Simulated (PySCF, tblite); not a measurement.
# C₃H₄O₂, a complex of two parts: NMR shifts, interaction energy, infrared bands, spin-spin couplings and core binding energies

Wanted: the NMR shifts, interaction energy, infrared bands, spin-spin couplings and core binding energies for `O=CO` with `C#C`.

Computed with tblite 0.8.0 and PySCF 2.14.0; each step states its level. No surroundings beyond the atoms listed, unless a continuum is named. Atoms count from 0, parts from 1.

### Step 1. Starting point

9 atoms, charge 0, multiplicity 1; geometry: rigid parts in contact. Parts: 1 = atoms 0–4, `O=CO`, charge 0; 2 = atoms 5–8, `C#C`, charge 0.

### Step 2. Bringing the parts together with GFN2-xTB

The job: settings as JSON, then the geometry in Å.

```
{"job": {"kind": "dock", "xc": "GFN2-xTB", "basis": "xTB"}, "charge": 0, "multiplicity": 1, "parts": [{"atoms": "0-4", "charge": 0, "multiplicity": 1}, {"atoms": "5-8", "charge": 0, "multiplicity": 1}]}
O      0.801237    -0.512897    -0.011973
C     -0.414365     0.000082     0.073909
O     -0.708593     1.131440    -0.162777
H      1.442203     0.160404    -0.298248
H     -1.120482    -0.779029     0.399089
C      3.185918    -1.763361    -0.496358
C      4.135674    -1.070999    -0.287366
H      2.350655    -2.372082    -0.679832
H      4.970841    -0.462289    -0.103386
```

Method: GFN2-xTB search for minima from random contacts, gas phase.

The run is started by

```bash
$ OMP_NUM_THREADS=1 python cluster_run.py task.json out
```

The driver reads the jobs from task.json and runs them one after another.

Output:

```text
step      E/eV     max force
  0    -448.73771    0.228
  1    -448.73846    0.176
  2    -448.73899    0.290
  3    -448.74026    0.215
  4    -448.74177    0.231
  5    -448.74315    0.217
  6    -448.74423    0.101
  7    -448.74514    0.114
  8    -448.74602    0.153
  9    -448.74702    0.123
 10    -448.74856    0.171
 11    -448.75146    0.273
 12    -448.75626    0.320
 13    -448.76129    0.251
 14    -448.76357    0.157
 15    -448.76422    0.077
 16    -448.76457    0.054
 17    -448.76501    0.090
 18    -448.76552    0.100
 19    -448.76591    0.060
 20    -448.76610    0.043
 21    -448.76620    0.038
 22    -448.76632    0.046
 23    -448.76648    0.053
 24    -448.76669    0.045
 25    -448.76694    0.056
 26    -448.76734    0.080
 27    -448.76809    0.137
 28    -448.76952    0.213
 29    -448.77161    0.226
 30    -448.77473    0.286
 31    -448.78011    0.278
 32    -448.78318    0.290
 33    -448.78368    0.403
 34    -448.78369    0.510
 35    -448.78709    0.122
 36    -448.78809    0.044
 37    -448.78806    0.327
 38    -448.78896    0.042
 39    -448.78919    0.046
 40    -448.78956    0.074
 41    -448.78967    0.024
 42    -448.78975    0.026
 43    -448.78981    0.038
 44    -448.78991    0.050
 45    -448.79003    0.054
 46    -448.79021    0.050
 47    -448.79042    0.043
 48    -448.79063    0.045
 49    -448.79085    0.052
 50    -448.79135    0.106
 51    -448.79253    0.180
 52    -448.79472    0.296
 53    -448.79699    0.355
 54    -448.80119    0.369
 55    -448.80468    0.296
 56    -448.80032    0.934
 57    -448.80737    0.526
 58    -448.80713    0.466
 59    -448.81253    0.090
 60    -448.81424    0.187
 61    -448.81613    0.345
 62    -448.81874    0.278
 63    -448.82411    0.162
 64    -448.82811    0.443
 65    -448.83214    0.285
 66    -448.81475    0.956
 67    -448.83235    0.556
 68    -448.82385    0.796
 69    -448.83558    0.531
 70    -448.82773    0.959
 71    -448.84024    0.304
 72    -448.84017    0.139
 73    -448.84143    0.166
 74    -448.84111    0.189
 75    -448.84308    0.180
 76    -448.84414    0.232
 77    -448.84562    0.185
 78    -448.84749    0.054
 79    -448.84382    0.581
 80    -448.84850    0.074
 81    -448.84900    0.062
 82    -448.84768    0.479
 83    -448.85038    0.091
 84    -448.85108    0.070
 85    -448.85109    0.305
 86    -448.85314    0.086
 87    -448.85391    0.058
 88    -448.85502    0.259
 89    -448.85651    0.183
 90    -448.85737    0.138
 91    -448.85950    0.187
 92    -448.86181    0.193
 93    -448.86346    0.153
 94    -448.86434    0.140
 95    -448.86583    0.152
 96    -448.86650    0.145
 97    -448.86784    0.181
 98    -448.86890    0.134
 99    -448.87176    0.154
100    -448.87577    0.290
101    -448.87961    0.230
102    -448.88339    0.139
103    -448.88506    0.181
104    -448.88625    0.193
105    -448.88883    0.219
106    -448.89095    0.147
107    -448.89256    0.150
108    -448.89284    0.066
109    -448.89305    0.075
110    -448.89337    0.044
111    -448.89354    0.070
112    -448.89373    0.066
113    -448.89381    0.062
114    -448.89387    0.052
115    -448.89392    0.030
116    -448.89394    0.020
117    -448.89395    0.018
118    -448.89397    0.020
119    -448.89399    0.031
120    -448.89402    0.040
121    -448.89406    0.040
122    -448.89410    0.028
123    -448.89415    0.035
124    -448.89419    0.040
125    -448.89425    0.045
126    -448.89434    0.042
127    -448.89447    0.037
128    -448.89459    0.031
129    -448.89469    0.032
130    -448.89474    0.022
131    -448.89476    0.014

distinct minima (kcal/mol above the one taken): 0.00 1.01 2.98
by PBE0-D3(BJ)/def2-SVP single points: 0.00 2.63 4.99
binding energy -4.266 kcal/mol
```

Along the way: (the energy doesn't fall at every step)

```csv
step,energy from step 0 (eV),largest force (eV/Å)
0,0.0000,0.2283
5,-0.0054,0.2167
10,-0.0109,0.1704
15,-0.0265,0.0768
20,-0.0284,0.0421
25,-0.0292,0.0560
30,-0.0370,0.2852
35,-0.0494,0.1213
40,-0.0519,0.0736
45,-0.0523,0.0542
50,-0.0536,0.1062
55,-0.0670,0.2957
60,-0.0765,0.1869
65,-0.0944,0.2848
70,-0.0900,0.9587
75,-0.1054,0.1803
80,-0.1108,0.0739
85,-0.1134,0.3051
90,-0.1197,0.1384
95,-0.1281,0.1519
100,-0.1381,0.2894
105,-0.1511,0.2185
110,-0.1557,0.0439
115,-0.1562,0.0301
120,-0.1563,0.0398
125,-0.1565,0.0448
130,-0.1570,0.0225
131,-0.1571,0.0142
```

Close pairs (by a distance rule), those that changed most:

```csv
bond,before (Å),after (Å),change (Å)
O0–H3,0.973,0.985,+0.012
O0–C1,1.322,1.316,-0.006
C5–C6,1.194,1.197,+0.003
C6–H8,1.050,1.052,+0.003
C1–O2,1.193,1.195,+0.003
C5–H7,1.050,1.051,+0.001
C1–H4,1.101,1.102,+0.001
```

Contacts between the parts in the structure taken on (a selection, picked against the atoms' radii; other short pairs can be missing):

```csv
atoms,distance (Å),kind (by distance and angle),angle (°)
H3···C6,2.16,inside the van der Waals sum,–
```

Minima and a leading contact of each: 0.00 kcal/mol, H3···C6 2.16 Å (inside the van der Waals sum); 1.01 kcal/mol, H3···C6 2.10 Å (inside the van der Waals sum); 2.98 kcal/mol, H4···C6 2.67 Å (inside the van der Waals sum).

### Step 3. Relaxing the molecule at PBE0-D3(BJ)/def2-SVPD

The job: settings as JSON, then the geometry in Å.

```
{"job": {"xc": "PBE0", "basis": "def2-SVPD", "d3": "d3bj", "grid": 2, "kind": "geom", "shake": 0.01}, "charge": 0, "multiplicity": 1, "parts": [{"atoms": "0-4", "charge": 0, "multiplicity": 1}, {"atoms": "5-8", "charge": 0, "multiplicity": 1}]}
O      0.276209    -1.032312    -0.100777
C      0.013382     0.277803     0.009138
O      0.823304     1.145476     0.007400
H      1.254645    -1.178735    -0.193803
H     -1.066787     0.453760     0.095091
C      3.349785    -1.935297    -0.394272
C      3.338784    -0.748407    -0.311215
H      3.416669    -2.981800    -0.470755
H      3.281346     0.307633    -0.216297
```

Output:

```text
step   0  E = -266.61427512  max force = 0.033653
step   1  E = -266.61653139  max force = 0.004921
step   2  E = -266.61649144  max force = 0.007678
step   3  E = -266.61669107  max force = 0.002111
step   4  E = -266.61670999  max force = 0.003023
step   5  E = -266.61676173  max force = 0.001098
step   6  E = -266.61677870  max force = 0.000865
step   7  E = -266.61678689  max force = 0.000443
optimisation converged
```

Wall time 56 s (1 thread of Arm Neoverse V1, shared host); peak memory 0.56 GiB.

The steps of the relaxation: (the energy doesn't fall at every step)

```csv
step,energy from step 0 (eV),largest force component (eV/Å)
0,0.0000,1.7305
1,-0.0614,0.2530
2,-0.0603,0.3948
3,-0.0657,0.1086
4,-0.0663,0.1554
5,-0.0677,0.0565
6,-0.0681,0.0445
7,-0.0683,0.0228
```

Close pairs (by a distance rule), those that changed most:

```csv
bond,before (Å),after (Å),change (Å)
C5–H7,1.051,1.074,+0.023
C5–C6,1.190,1.210,+0.020
O0–C1,1.341,1.325,-0.016
C1–O2,1.187,1.202,+0.015
O0–H3,0.994,0.979,-0.015
C6–H8,1.062,1.077,+0.015
C1–H4,1.098,1.107,+0.009
```

The final coordinates are the input of the step that follows.

```csv
at the end point,value
"rotational constants (GHz, main isotopes)","10.185, 2.515, 2.017"
dipole moment (D),1.68
```

Contacts at the end point (a selection, picked against the atoms' radii; other short pairs can be missing):

```csv
atoms,distance (Å),kind (by distance and angle),angle (°)
H3···C6,2.22,inside the van der Waals sum,–
```

Against the parts relaxed at this level the binding energy is -6.12 kcal/mol, without counterpoise.

### Step 4. Shielding tensors: PBE0/pcSseg-2

The job: settings as JSON, then the geometry in Å.

```
{"job": {"kind": "nmr", "xc": "PBE0", "basis": "pcSseg-2"}, "charge": 0, "multiplicity": 1, "parts": [{"atoms": "0-4", "charge": 0, "multiplicity": 1}, {"atoms": "5-8", "charge": 0, "multiplicity": 1}]}
O      0.208304    -0.961128    -0.369806
C      0.033804     0.352215    -0.385368
O      0.905177     1.174914    -0.292660
H      1.161287    -1.158811    -0.266926
H     -1.039599     0.598035    -0.499713
C      3.391043    -2.011567    -0.046456
C      3.331003    -0.804104     0.010152
H      3.461772    -3.082516    -0.095447
H      3.228239     0.267017     0.048737
```

Method: GIAO PBE0/pcSseg-2 NMR shielding, non-relativistic, gas phase.

Output:

```text
coarse grid: 7912 points
cycle   1  E = -266.7505736873  dE =  6.280e-01  |g| = 9.253e-01  |ddm| = 2.102e+00
cycle   2  E = -266.4409545535  dE =  3.096e-01  |g| = 1.590e+00  |ddm| = 1.380e+00
cycle   3  E = -266.8920936163  dE = -4.511e-01  |g| = 2.924e-01  |ddm| = 1.045e+00
cycle   4  E = -266.9070872958  dE = -1.499e-02  |g| = 8.670e-02  |ddm| = 1.734e-01
cycle   5  E = -266.9082599026  dE = -1.173e-03  |g| = 2.467e-02  |ddm| = 4.622e-02
cycle   6  E = -266.9083755027  dE = -1.156e-04  |g| = 1.013e-02  |ddm| = 2.271e-02
cycle   7  E = -266.9083982904  dE = -2.279e-05  |g| = 3.501e-03  |ddm| = 8.132e-03
cycle   8  E = -266.9084011355  dE = -2.845e-06  |g| = 4.479e-04  |ddm| = 2.763e-03
final grid: 77528 points
cycle   9  E = -266.9041070974  dE = -6.239e-05  |g| = 8.608e-03  |ddm| = 4.412e-02
cycle  10  E = -266.9040865897  dE =  2.051e-05  |g| = 1.383e-02  |ddm| = 1.151e-02
cycle  11  E = -266.9041198948  dE = -3.331e-05  |g| = 2.005e-03  |ddm| = 7.141e-03
cycle  12  E = -266.9041206365  dE = -7.416e-07  |g| = 5.391e-04  |ddm| = 1.389e-03
cycle  13  E = -266.9041206808  dE = -4.431e-08  |g| = 1.730e-04  |ddm| = 3.888e-04
cycle  14  E = -266.9041206869  dE = -6.143e-09  |g| = 5.748e-05  |ddm| = 1.421e-04
cycle  15  E = -266.9041206877  dE = -7.234e-10  |g| = 2.146e-05  |ddm| = 4.870e-05
converged SCF energy = -266.9041206877

GIAO shielding tensors (ppm)
atom      isotropic    diamagn.    paramagn.     s11        s22        s33       span
  0 O      108.085     394.242    -286.157    -62.892    173.369    213.777    276.669
  1 C       13.380     252.158    -238.778    -89.209     53.459     75.889    165.098
  2 O     -100.114     397.711    -497.825   -357.668   -210.523    267.848    625.516
  3 H       22.083      36.516     -14.433     14.499     16.784     34.966     20.466
  4 H       23.348      30.420      -7.071     19.716     23.454     26.876      7.160
  5 C      105.114     264.426    -159.312     23.018     24.163    268.161    245.143
  6 C       98.568     261.217    -162.649      2.490     16.834    276.380    273.890
  7 H       29.575      31.704      -2.129     24.323     24.822     39.578     15.255
  8 H       28.630      30.695      -2.064     22.041     25.371     38.479     16.439

== part 1 alone, relaxed ==
coarse grid: 4504 points
cycle   1  E = -189.5066064443  dE =  5.236e-01  |g| = 8.810e-01  |ddm| = 1.500e+00
cycle   2  E = -189.1715513273  dE =  3.351e-01  |g| = 1.605e+00  |ddm| = 1.206e+00
cycle   3  E = -189.6339524734  dE = -4.624e-01  |g| = 2.700e-01  |ddm| = 8.994e-01
cycle   4  E = -189.6463282473  dE = -1.238e-02  |g| = 7.428e-02  |ddm| = 1.379e-01
cycle   5  E = -189.6472342487  dE = -9.060e-04  |g| = 1.256e-02  |ddm| = 3.220e-02
cycle   6  E = -189.6472652122  dE = -3.096e-05  |g| = 3.359e-03  |ddm| = 8.156e-03
cycle   7  E = -189.6472673501  dE = -2.138e-06  |g| = 7.094e-04  |ddm| = 2.077e-03
final grid: 44368 points
cycle   8  E = -189.6404826964  dE = -3.089e-05  |g| = 8.177e-03  |ddm| = 1.805e-02
cycle   9  E = -189.6404568350  dE =  2.586e-05  |g| = 1.458e-02  |ddm| = 8.804e-03
cycle  10  E = -189.6404935097  dE = -3.667e-05  |g| = 1.717e-03  |ddm| = 6.345e-03
cycle  11  E = -189.6404940308  dE = -5.211e-07  |g| = 2.885e-04  |ddm| = 8.031e-04
cycle  12  E = -189.6404940435  dE = -1.270e-08  |g| = 7.356e-05  |ddm| = 1.351e-04
cycle  13  E = -189.6404940446  dE = -1.106e-09  |g| = 1.176e-05  |ddm| = 4.826e-05
cycle  14  E = -189.6404940446  dE = -2.643e-11  |g| = 1.676e-06  |ddm| = 7.568e-06
converged SCF energy = -189.6404940446

GIAO shielding tensors (ppm)
atom      isotropic    diamagn.    paramagn.     s11        s22        s33       span
  0 O      117.864     389.670    -271.806    -47.852    152.232    249.212    297.063
  1 C       16.814     249.108    -232.294    -91.140     62.307     79.276    170.416
  2 O     -110.051     395.588    -505.639   -363.848   -226.695    260.390    624.238
  3 H       25.316      31.090      -5.773     20.691     23.216     32.043     11.352
  4 H       23.402      28.075      -4.673     20.136     23.566     26.503      6.368

== part 2 alone, relaxed ==
coarse grid: 3416 points
cycle   1  E = -77.2289446694  dE =  9.589e-02  |g| = 3.220e-01  |ddm| = 1.410e+00
cycle   2  E = -77.2332505316  dE = -4.306e-03  |g| = 2.836e-01  |ddm| = 4.126e-01
cycle   3  E = -77.2544599562  dE = -2.121e-02  |g| = 1.524e-02  |ddm| = 2.582e-01
cycle   4  E = -77.2545219193  dE = -6.196e-05  |g| = 1.886e-03  |ddm| = 2.954e-02
cycle   5  E = -77.2545225877  dE = -6.684e-07  |g| = 8.173e-05  |ddm| = 3.434e-03
final grid: 33160 points
cycle   6  E = -77.2566735497  dE = -2.511e-05  |g| = 3.097e-03  |ddm| = 3.043e-02
cycle   7  E = -77.2566740887  dE = -5.389e-07  |g| = 2.807e-03  |ddm| = 6.422e-03
cycle   8  E = -77.2566762003  dE = -2.112e-06  |g| = 2.165e-04  |ddm| = 3.019e-03
cycle   9  E = -77.2566761887  dE =  1.155e-08  |g| = 2.961e-04  |ddm| = 3.258e-04
cycle  10  E = -77.2566762110  dE = -2.227e-08  |g| = 1.650e-05  |ddm| = 1.907e-04
cycle  11  E = -77.2566762111  dE = -5.721e-11  |g| = 4.772e-07  |ddm| = 8.647e-06
converged SCF energy = -77.2566762111

GIAO shielding tensors (ppm)
atom      isotropic    diamagn.    paramagn.     s11        s22        s33       span
  0 C      107.591     261.551    -153.960     21.844     21.844    279.084    257.240
  1 C      107.592     261.550    -153.959     21.845     21.846    279.084    257.239
  2 H       29.920      31.104      -1.185     24.818     24.818     40.123     15.306
  3 H       29.920      31.105      -1.185     24.818     24.818     40.124     15.306
```

Run time: 30 s. Hardware: 1 thread of Arm Neoverse V1, shared host; peak memory 0.82 GiB.

No reference compound was run at this level, so shieldings alone are listed.

```csv
atoms,environment,σ (ppm)
C1,"carbon bonded to 2 O, H",13.4
C6,"carbon bonded to C, H",98.6
C5,"carbon bonded to C, H",105.1
H3,hydrogen on an oxygen bonded to C,22.08
H4,hydrogen on a carbon bonded to 2 O,23.35
H8,hydrogen on a carbon bonded to C,28.63
H7,hydrogen on a carbon bonded to C,29.57
O2,oxygen bonded to C,-100.1
O0,"oxygen bonded to C, H",108.1
```

Charges from the same density, by scheme (e):

```csv
atoms,Mulliken,IAO,Hirshfeld,ESP fit
O0,-0.31,-0.48,-0.18,-0.57
C1,0.43,0.42,0.18,0.60
O2,-0.43,-0.47,-0.26,-0.55
C5,-0.08,-0.22,-0.08,-0.30
C6,-0.05,-0.20,-0.07,-0.27
```

Mayer bond orders: O0–C1 1.17, C1–O2 1.95, C5–C6 2.68.

Against the parts alone, each relaxed by itself:

```csv
atom,σ alone (ppm),σ in the cluster,shift on binding (ppm)
O2,-110.05,-100.11,-9.94
O0,117.86,108.08,+9.78
C6,107.59,98.57,+9.02
C1,16.81,13.38,+3.43
C5,107.59,105.11,+2.48
H3,25.32,22.08,+3.23
H8,29.92,28.63,+1.29
H7,29.92,29.57,+0.34
H4,23.40,23.35,+0.05
```

(Continued in part 2 of 3.)
